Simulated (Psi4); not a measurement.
# BF (SMILES [B]F) at PBE0/def2-TZVPD (density fitting with cc-pvqz-jkfit, sweep point 5)

What is the vertical ionisation energy of BF at PBE0/def2-TZVPD (density fitting with cc-pvqz-jkfit, sweep point 5)? 

Program for the calculation: Psi4 1.11.

2 further runs of the same task are left out: 2 set aside as unsound or not needed.

### Step 1. The system as given

BF has 2 atoms, charge 0, and is taken as a singlet. SMILES: `[B]F`. Geometry: relaxed at GFN2-xTB.

Bond lengths: B1–F2 1.244 Å.

### Step 2. The energy at PBE0/def2-TZVPD (density fitting with cc-pvqz-jkfit, sweep point 5)

job.dat reads:

```
memory 1600 mb

molecule molecule1 {
  0 1
  B      0.000000     0.000000     0.000000
  F      0.000000     0.000000     1.244390
  units angstrom
  symmetry c1
}

set globals {
  basis                def2-TZVPD
  puream               true
  scf_type             df
  dft_radial_points    99
  dft_spherical_points 590
  df_basis_scf         cc-pvqz-jkfit
}

energy('pbe0')
print_variables()
```

Run with:

```console
$ psi4 -n 1 job.dat job.out
```

job.out:

```text
[...]
  Running in c1 symmetry.
[...]
  Nuclear repulsion =   19.136263133061178
[...]
  Multiplicity = 1
[...]
  Nalpha       = 7
  Nbeta        = 7
[...]
    Number of basis functions: 77
[...]
   @DF-RKS iter   1:  -124.55063129495313   -4.27277e-01   4.06016e-03 DIIS/ADIIS
[...]
   @DF-RKS iter   6:  -124.58023410759937   -1.97207e-07   6.19869e-07 DIIS
[...]
    Orbital Energies [Eh]
    ---------------------
    Doubly Occupied:
       1A    -24.863840     2A     -6.887960     3A     -1.342255
       4A     -0.648159     5A     -0.556569     6A     -0.556569
       7A     -0.293045
[...]
  @DF-RKS Final Energy:  -124.58023410759937
   => Energetics <=
    Nuclear Repulsion Energy =             19.1362631330611777
    One-Electron Energy =                -209.3971395760218854
    Two-Electron Energy =                  76.5250037052552443
    DFT Exchange-Correlation Energy =     -10.8443613698939210
    Empirical Dispersion Energy =           0.0000000000000000
    VV10 Nonlocal Energy =                  0.0000000000000000
    Total Energy =                       -124.5802341075993667
[...]
 Multipole Moments:
 ------------------------------------------------------------------------------------
     Multipole            Electronic (a.u.)      Nuclear  (a.u.)        Total (a.u.)
 ------------------------------------------------------------------------------------
 L = 1.  Multiply by 2.5417464519 to convert [e a0] to [Debye]
 Dipole X            :          0.0000000            0.0000000            0.0000000
 Dipole Y            :         -0.0000000            0.0000000           -0.0000000
 Dipole Z            :          0.1104354            0.3206489            0.4310843
 Magnitude           :                                                    0.4310843
[...]
```

It took 2.8 s on 1 thread of Intel Xeon 6975P-C (Granite Rapids), shared host; peak memory 0.46 GiB.

### Step 3. The doublet cation at the same level

calc.inp reads:

```
memory 1600 MB

molecule {
  1 2
  B      0.000000     0.000000     0.000000
  F      0.000000     0.000000     1.244390
  symmetry c1
}

set globals {
  basis                def2-TZVPD
  reference            uks
  puream               true
  scf_type             df
  dft_radial_points    99
  dft_spherical_points 590
  df_basis_scf         cc-pvqz-jkfit
  maxiter              150
}

energy_value, wavefunction = energy("pbe0", return_wfn=True)
```

Run with:

```console
$ psi4 calc.inp calc.out -n 1
```

calc.out:

```text
[...]
  Running in c1 symmetry.
[...]
  Nuclear repulsion =   19.136263133061178
[...]
  Multiplicity = 2
[...]
  Nalpha       = 7
  Nbeta        = 6
[...]
    Number of basis functions: 77
[...]
   @DF-UKS iter   1:  -124.13935571491429   -1.60016e-02   4.20924e-03 DIIS/ADIIS
[...]
   @DF-UKS iter   8:  -124.18142913921177   -5.30170e-09   1.54006e-07 DIIS
[...]
   @S^2 Observed:                7.533944375E-01
[...]
    Orbital Energies [Eh]
    ---------------------
    Alpha Occupied:
       1A    -25.196417     2A     -7.351553     3A     -1.663567
       4A     -0.963972     5A     -0.867319     6A     -0.867319
       7A     -0.724304
    Alpha Virtual:
       8A     -0.393698     9A     -0.393698    10A     -0.182389
      11A     -0.134098    12A     -0.087962    13A     -0.087962
      14A     -0.060120    15A     -0.059765    16A     -0.059765
      17A     -0.036386    18A     -0.036386    19A      0.006780
      20A      0.040742    21A      0.063625    22A      0.063625
      23A      0.070787    24A      0.171961    25A      0.218398
[...]
  @DF-UKS Final Energy:  -124.18142913921177
   => Energetics <=
    Nuclear Repulsion Energy =             19.1362631330611777
    One-Electron Energy =                -204.5397185330457432
    Two-Electron Energy =                  71.8462774298718045
    DFT Exchange-Correlation Energy =     -10.6242511690990025
    Empirical Dispersion Energy =           0.0000000000000000
    VV10 Nonlocal Energy =                  0.0000000000000000
    Total Energy =                       -124.1814291392117724
[...]
 Multipole Moments:
 ------------------------------------------------------------------------------------
     Multipole            Electronic (a.u.)      Nuclear  (a.u.)        Total (a.u.)
 ------------------------------------------------------------------------------------
 L = 1.  Multiply by 2.5417464519 to convert [e a0] to [Debye]
 Dipole X            :          0.0000000            0.0000000            0.0000000
 Dipole Y            :         -0.0000000            0.0000000           -0.0000000
 Dipole Z            :         -1.7227627            0.3206489           -1.4021138
 Magnitude           :                                                    1.4021138
[...]
```

Wall time 4.2 s (1 thread of Intel Xeon 6975P-C (Granite Rapids), shared host); peak memory 0.46 GiB.

### Step 4. What came out

Level: PBE0/def2-TZVPD (density fitting with cc-pvqz-jkfit, sweep point 5).

| quantity | value |
| --- | --- |
| singlet BF: total energy | -124.58023 Eh |
| singlet BF: dipole moment | 1.10 D |
| singlet BF: HOMO energy | -7.97 eV |
| singlet BF: LUMO energy | -0.97 eV |
| singlet BF: HOMO–LUMO gap | 7.00 eV |
| doublet cation: total energy | -124.18143 Eh |
| doublet cation: HOMO energy (highest over α and β) | -19.71 eV |
| doublet cation: LUMO energy (lowest over α and β) | -13.35 eV |
| doublet cation: ⟨S²⟩ | 0.753 |
| vertical ionisation energy (to the doublet cation) | 10.852 eV |

What this shows: The vertical ionisation energy comes to 10.85 eV (1047 kJ/mol). The negative HOMO energy of the first species, 7.97 eV, lies 2.88 eV below that difference.
